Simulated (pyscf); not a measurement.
Hydrogen shift: H₃C–C(CH₃)=N• -> •H₂C–C(CH₃)=NH

Gas phase, doublet surface, charge 0. Bonds broken: C1–H6. Bonds formed: N3–H6. Optimised with ωB97X-D3(BJ)/def2-SVP in PySCF.

Transition state (Å):

```xyz
10

C      0.9703    -1.0499     0.0718
C      0.5566     0.1458     0.8573
N      1.5530     0.2657     1.6477
H      0.4592    -1.9999     0.2781
H      1.3083    -0.8919    -0.9612
H      2.0163    -0.7767     1.0330
C     -0.6631     1.0039     0.7891
H     -1.5633     0.3940     0.9665
H     -0.6141     1.8082     1.5366
H     -0.7588     1.4440    -0.2164
```

One imaginary mode, 2231i cm⁻¹; descent along it reached the two sides named.

| bond | change | reactant side (Å) | saddle | product side |
|---|---|---|---|---|
| C1–H6 | breaks | 1.098 | 1.447 | 2.437 |
| N3–H6 | forms | 2.557 | 1.296 | 1.027 |

Electronic energies relative to the reactant's lowest minimum found (kJ/mol):

```tsv
level	barrier	reaction energy	reverse barrier
ωB97X-D3(BJ)/def2-TZVP	202.2	+19.8	182.4
PBE/def2-TZVP	165.9	+9.9	156.0
r²SCAN/def2-TZVP	185.0	+10.7	174.3
B3LYP-D3(BJ)/def2-TZVP	195.3	+14.1	181.2
PBE0-D3(BJ)/def2-TZVP	187.0	+12.9	174.0
M06-2X/def2-TZVP	197.3	+17.4	179.9
ωB97M-D3(BJ)/def2-TZVP	198.7	+16.7	182.1
HF/def2-TZVP	269.9	+26.9	243.0
```

With ωB97M-D3(BJ)/def2-TZVP energies and thermal terms (ideal gas, 1 atm, RRHO with modes under 100 cm⁻¹ raised to 100, one conformer, R ln 2 for chiral ones without a mode under 150 cm⁻¹), in kJ/mol:

| T (K) | ΔH‡ | ΔG‡ | ΔH | ΔG |
|---|---|---|---|---|
| 298 | 183.4 | 184.4 | +14.7 | +14.5 |
| 600 | 182.6 | 185.8 | +15.5 | +14.0 |
| 900 | 181.9 | 187.6 | +16.3 | +13.1 |
| 1200 | 180.8 | 189.7 | +16.7 | +12.0 |

The same reactants have a lower exit, to CH₃• + H₃C–C≡N (no saddle counted: the separated products lie +84.3 kJ/mol above the reactant at ωB97M-D3(BJ)/def2-TZVP, and the barrier to this β-scission is higher than that, since methyl adding back to the nitrile has a barrier too; the hydrogen shift's barrier is +198.7 kJ/mol). This is the saddle that the search found; another between the same sides may lie lower.
